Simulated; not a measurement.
Frontier orbitals of C4H5ClO (`C=C(C)C(=O)Cl`).

The species carries charge 0 and has multiplicity 1. All single points use the PBE0-D4/def2-TZVP geometry. It is one conformer, not always the lowest. Basis def2-TZVPP, the Gaussian-basis code of the program.

```csv
functional,HOMO (eV),LUMO (eV),gap (eV)
PBE,-6.91,-3.07,3.84
B97M-V,-7.36,-2.84,4.52
PBE0,-8.31,-2.12,6.19
r2SCAN0,-8.47,-2.07,6.40
HSE06 (plane-wave form),-7.91,-2.51,5.40
ωB97M-V,-10.51,0.06,10.57
HF,-10.73,1.77,12.50
```

From PBE to PBE0 the HOMO moves by −1.40 eV and the LUMO by +0.95 eV, and with ωB97M-V by −3.59 and +3.14 eV, so the gap grows from 3.84 to 10.57 eV with exact exchange. A positive LUMO is unbound and depends on the basis.

Wall time of a run on this molecule: PBE0-D4/def2-TZVP vibrational analysis, 2.8 min. It ran on 4 threads of Arm Neoverse V2. Shared host; development build.
